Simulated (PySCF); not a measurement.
# One shape, several levels: PH3S (SMILES [PH3]=S)

We compute a comparison of 3 runs (B2PLYP/STO-6G, wB97X-V/STO-6G, MP2/STO-6G) of PH3S. 

Program for the calculation: PySCF 2.14.0.

3 further runs of the same task are left out: 3 set aside as unsound or not needed.

## Step 1: The system as given

PH3S has 5 atoms, charge 0, and is taken as a singlet. SMILES: `[PH3]=S`. One bond was lengthened or shortened from a relaxed shape.

Bond lengths: P1–S2 2.297 Å, P1–H3 1.394 Å, P1–H4 1.394 Å, P1–H5 1.394 Å. Angles: S2–P1–H3 118.2°, S2–P1–H4 118.2°, S2–P1–H5 118.2°, H3–P1–H4 99.6°, H3–P1–H5 99.4°, H4–P1–H5 99.4°.

## Step 2: The energy at B2PLYP/STO-6G (run 1)

Contents of job.py:

```python
from pyscf import gto, dft, mp

mol = gto.M(
    atom='''
P     -0.242867     0.180332    -0.213089
S      1.261690    -0.941140     1.111260
H     -1.417627     0.648862     0.373791
H     -0.783257    -0.489648    -1.309939
H      0.178923     1.349312    -0.845019
''',
    verbose=3,
    max_memory=1860,
    basis='sto-6g',
    charge=0,
)

myscf = dft.RKS(mol)
myscf.xc = '0.53*HF + 0.47*B88, 0.73*LYP'
myscf.grids.level = 5
myscf.conv_tol = 1e-10
myscf.kernel()
if not myscf.converged:
    myscf = myscf.newton().run(myscf.mo_coeff, myscf.mo_occ)

pt = mp.MP2(myscf, frozen=10).run()
energy = myscf.e_tot + 0.27 * pt.e_corr
print('PT2 part  %.8f' % (0.27 * pt.e_corr))
print(f'total energy: {energy:.8f} hartree')
```

The run is started by

```sh
$ OMP_NUM_THREADS=1 python job.py
```

What it wrote:

```text
converged SCF energy = -738.256409776548
E(RMP2) = -738.332604691962  E_corr = -0.0761949154146132
E(SCS-RMP2) = -738.343090679184  E_corr = -0.0866809026365216
PT2 part  -0.02057263
total energy: -738.27698240 hartree
```

Wall time 4.5 s (1 thread of Arm Neoverse V1, shared host); peak memory 0.2 GiB.

## Step 3: The energy at wB97X-V/STO-6G (run 2)

Contents of run.py:

```python
from pyscf import gto, dft

system = gto.M(
    atom='''
P   -0.242867   0.180332  -0.213089
S    1.261690  -0.941140   1.111260
H   -1.417627   0.648862   0.373791
H   -0.783257  -0.489648  -1.309939
H    0.178923   1.349312  -0.845019
''',
    verbose=3,
    spin=0,
    max_memory=1860,
    basis='sto-6g',
)

ks = dft.RKS(system, xc='wb97x-v')
ks.nlcgrids.level = 1
ks.conv_tol = 1e-10
ks.grids.level = 5
ks.kernel()
if not ks.converged:
    ks = ks.newton().run(ks.mo_coeff, ks.mo_occ)

e_tot = ks.e_tot
print(f'total energy: {e_tot:.8f} hartree')
```

The run is started by

```sh
$ OMP_NUM_THREADS=1 python run.py
```

What it wrote:

```text
converged SCF energy = -738.509092509628
total energy: -738.50909251 hartree
```

Wall time 22 s (1 thread of Arm Neoverse V1, shared host); peak memory 0.2 GiB.

## Step 4: A single-point energy at MP2/STO-6G (run 3)

Contents of run.py:

```python
from pyscf import gto, mp

mol = gto.M(
    atom='''
P   -0.242867   0.180332  -0.213089
S    1.261690  -0.941140   1.111260
H   -1.417627   0.648862   0.373791
H   -0.783257  -0.489648  -1.309939
H    0.178923   1.349312  -0.845019
''',
    max_memory=1860,
    spin=0,
    basis='sto-6g',
    verbose=3,
    charge=0,
)

mf = mol.RHF()
mf.conv_tol = 1e-10
mf.kernel()
if not mf.converged:
    mf = mf.newton().run(mf.mo_coeff, mf.mo_occ)

pt = mp.MP2(mf, frozen=10).run()
energy = pt.e_tot
print('E = %.10f Eh' % energy)
```

The run is started by

```sh
$ OMP_NUM_THREADS=1 python run.py
```

What it wrote:

```text
converged SCF energy = -737.352400614508
E(RMP2) = -737.407758426174  E_corr = -0.0553578116656715
E(SCS-RMP2) = -737.41632901223  E_corr = -0.0639283977213993
E = -737.4077584262 Eh
```

Run time: 1 s. Hardware: 1 thread of Arm Neoverse V1, shared host; peak memory 0.12 GiB.

## Step 5: Overview of the runs

```
run           level  frozen core orbitals  nlc grid  energy (Eh)  dipole moment (D) of the reference  HOMO energy (eV)  LUMO energy (eV)  wall time
  1   B2PLYP/STO-6G                    10         –  -738.276982                                4.42             -1.96              5.89      4.5 s
  2  wB97X-V/STO-6G                     –         1  -738.509093                                4.56             -3.13              6.54       22 s
  3      MP2/STO-6G                    10         –  -737.407758                                4.41             -4.24              9.14        1 s
```

## Step 6: Outcome

| quantity | value |
| --- | --- |
| run 3: total energy | -737.40776 Eh |
| run 3: dipole moment (Hartree–Fock density) | 4.41 D |
| run 3: HOMO energy (Hartree–Fock orbitals) | -4.24 eV |
| run 3: LUMO energy (Hartree–Fock orbitals) | 9.14 eV |
| run 3: HOMO–LUMO gap (Hartree–Fock orbitals) | 13.37 eV |
| run 3: correlation energy (10 core orbitals frozen) | -55.4 mEh |

**Reading.** Totals of different functionals can't be ranked against each other. In runs 1, 2, 3 the basis is minimal, so the values are rough. All runs together took 28 s, the longest 22 s.
